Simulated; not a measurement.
A run for the program: U-CCSD(T)/cc-pV(T+d)Z on AlCl, a point of a bond scan (R = 4.968 Å). Files ending in .json are basis or fitting sets from the Basis Set Exchange.

Input:
```yaml
crystal:
  periodic: [false, false, false]
  atoms:
    - {symbol: Al, position_ang: [-0.00000000, -0.00000000, -1.22410432]}
    - {symbol: Cl, position_ang: [0.00000000, 0.00000000, 3.74431911]}
basis:
  gaussian:
    orbitals: cc-pV_T+d_Z.json
correlation: {method: ccsd_t, electrons: outside_noble_gas}
scf: {omitted_lower_state_checks: [cluster_reference]}
magnetization: {spin_polarized: true, initial_magnetization: 0}
```

The log:

```
WARN dft: RAYON_NUM_THREADS=1 ignored (pool sized by the plan → 1); use --threads N
Functional definition: HF
these checks for a lower state are left out or cut short: cluster_reference
integrals: 0.08 GiB planned
472 factors; integrals over basis functions are off by at most 8.8e-4 eV
mean field: 0.17 GiB planned
mean field evaluation 1: about -19083.3538 eV, gradient 1.4e1 eV
mean field evaluation 2: about -19083.3543 eV, gradient 1.4e1 eV
mean field evaluation 4: about -19084.7284 eV, gradient 7.2e-1 eV
mean field evaluation 8: about -19084.7510 eV, gradient 7.3e-2 eV
mean field evaluation 16: about -19082.7627 eV, gradient 1.6e1 eV
mean field evaluation 32: about -19082.7651 eV, gradient 1.6e1 eV
mean field evaluation 64: about -19085.0938 eV, gradient 1.2e-6 eV
mean field evaluation 96: about -19083.8560 eV, gradient 1.0e1 eV
mean field evaluation 128: about -19084.7512 eV, gradient 1.9e-4 eV
mean field evaluation 160: about -19085.1078 eV, gradient 6.5e-4 eV
mean field evaluation 192: about -19085.1079 eV, gradient 1.2e-1 eV
mean field evaluation 224: about -19085.0911 eV, gradient 6.6e-1 eV
mean field evaluation 256: about -19085.1078 eV, gradient 1.3e-3 eV
mean field evaluation 288: about -19085.0815 eV, gradient 9.1e-2 eV
mean field evaluation 320: about -19085.1405 eV, gradient 1.5e-1 eV
mean field evaluation 352: about -19085.1532 eV, gradient 2.8e-2 eV
mean field evaluation 384: about -19085.1457 eV, gradient 2.7e-1 eV
mean field evaluation 416: about -19085.1144 eV, gradient 3.5e-4 eV
mean field evaluation 448: about -19084.4319 eV, gradient 7.0e0 eV
mean field evaluation 480: about -19085.1078 eV, gradient 1.0e-6 eV
mean field -19085.15328677 eV, -701.3664469074 hartree, gradient 8.4e-6 eV, S^2 1.002643; 25 other end points of the search recorded, 0 dependent functions left out
10 core orbitals not correlated
reference -19085.15328677 eV, -701.3664469074 hartree; 5, 5 occupied and 63, 63 virtual orbitals, 472 factors
second order -5.34062187 eV of doubles, -0.00000000 eV of singles
coupled cluster: 0.21 GiB planned
cycle   1  -6.07572958 eV  change   -7.4e-1 eV  update   8.8e-2
cycle   2  -6.38169619 eV  change   -3.1e-1 eV  update   3.8e-2
cycle   3  -6.40953833 eV  change   -2.8e-2 eV  update   4.1e-2
cycle   4  -6.42093026 eV  change   -1.1e-2 eV  update   3.6e-2
cycle   5  -6.44175850 eV  change   -2.1e-2 eV  update   3.6e-2
cycle   6  -6.50004104 eV  change   -5.8e-2 eV  update   3.4e-2
cycle   7  -6.59090926 eV  change   -9.1e-2 eV  update   2.6e-2
cycle   8  -6.54829695 eV  change    4.3e-2 eV  update   8.4e-3
cycle   9  -6.59436071 eV  change   -4.6e-2 eV  update   9.3e-3
cycle  10  -6.57732712 eV  change    1.7e-2 eV  update   2.1e-3
cycle  11  -6.58753406 eV  change   -1.0e-2 eV  update   3.3e-3
cycle  12  -6.59394129 eV  change   -6.4e-3 eV  update   1.4e-3
cycle  13  -6.59265816 eV  change    1.3e-3 eV  update   5.0e-4
cycle  14  -6.59271764 eV  change   -5.9e-5 eV  update   1.9e-4
cycle  15  -6.59239513 eV  change    3.2e-4 eV  update   1.2e-4
cycle  16  -6.59218520 eV  change    2.1e-4 eV  update   5.2e-5
cycle  17  -6.59226881 eV  change   -8.4e-5 eV  update   2.7e-5
cycle  18  -6.59226867 eV  change    1.3e-7 eV  update   1.9e-5
cycle  19  -6.59227346 eV  change   -4.8e-6 eV  update   1.1e-5
coupled cluster: 0.21 GiB planned
perturbative correction -0.22790783 eV, -0.0083754582 hartree
WARN: the results are in doubt because among natural orbitals the method converges to other amplitudes
Total energy: -19091.97346807 eV, -701.6170839470 hartree
In doubt: among natural orbitals the method converges to other amplitudes
Checks for a lower state left out: cluster_reference
```

Self-consistency was reached. Its determinant has ⟨S²⟩ = 1.00, a mixture of spin states.

Warnings raised: other amplitudes.

Cost: very roughly 8 core-seconds.
